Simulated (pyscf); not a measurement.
Optimised with ωB97X-D3(BJ)/def2-SVP in PySCF.

Q: For the elementary gas-phase step HC≡C–CH₂–CH₂–CH₂• (SMILES C#CCC[CH2]) -> C₃H₆ (SMILES C1CC1) + •C≡CH (SMILES [C]#C) (doublet surface; C–C broken, C–C formed), what barrier and reaction energy does PBE/def2-TZVP give, measured from the reactant's lowest minimum found?

A: ΔE‡ = 62.0 kcal/mol, ΔE = +66.8 kcal/mol. ωB97M-D3(BJ)/def2-TZVP gives 68.8 kcal/mol and +68.5 kcal/mol. Zero-point energy shifts the barrier by -0.7 kcal/mol. It is a ring closure with loss of a group, with an imaginary mode of 735i cm⁻¹. On the product side the descent ends in a complex, 4.2 kcal/mol under the separated species and 4.3 kcal/mol under the saddle at ωB97X-D3(BJ)/def2-TZVP. At PBE the saddle lies under the separated products, which points to a path from their complex (located at ωB97X-D3(BJ) alone), and parting the products costs more than the saddle. The same reactants have a lower exit, to •HC=C=CH₂ + H₂C=CH₂ (no saddle counted: cutting one bond, which may have a small barrier of its own, costs +15.3 kcal/mol at ωB97M-D3(BJ)/def2-TZVP, against +68.8 kcal/mol here). HC≡C–CH₂–CH₂–CH₂• lies 27.2 kcal/mol over its isomer •H₂C–C(=CH₂)–CH=CH₂ (electronic energy, ωB97M-D3(BJ)/def2-TZVP). cyclopropane lies 6.6 kcal/mol over its isomer H₂C=CH–CH₃ (electronic energy, ωB97M-D3(BJ)/def2-TZVP). This is the saddle that the search found; another between the same sides may lie lower. C₂H has a Π state close over its Σ ground state, and the state reached was not checked.
